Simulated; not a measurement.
Diatomic PH, multiplicity 3 (the spin of the measured ground state).

Constants: fifth-degree fit in 1/R to seven points, most abundant isotopes. Runs in def2 and cc sets follow the lowest solution found near the PBE0 minimum.

Run with Gaussian orbitals. Each number belongs to the level named beside it.

Energies at B97M-V/def2-TZVPP:

| R (Å) | E (hartree) |
|---|---|
| 1.328031 | -341.78941939 |
| 1.363731 | -341.79195602 |
| 1.396575 | -341.79318434 |
| 1.433703 | -341.79349486 |
| 1.470831 | -341.79284338 |
| 1.513670 | -341.79110655 |
| 1.563650 | -341.78800959 |

Task: With a reduced mass of 0.9761 u, find the minimum, the force constant and the constants.

Result: A fifth-degree polynomial in 1/R puts the minimum at r_e = 1.4261 Å with force constant 315 N/m. Then ω_e = (1/2πc)√(k/μ) = 2340 cm⁻¹ and B_e = h/(8π²cμr_e²) = 8.492 cm⁻¹; the cubic and quartic terms give α_e = 0.24 and ω_e x_e = 40 cm⁻¹.
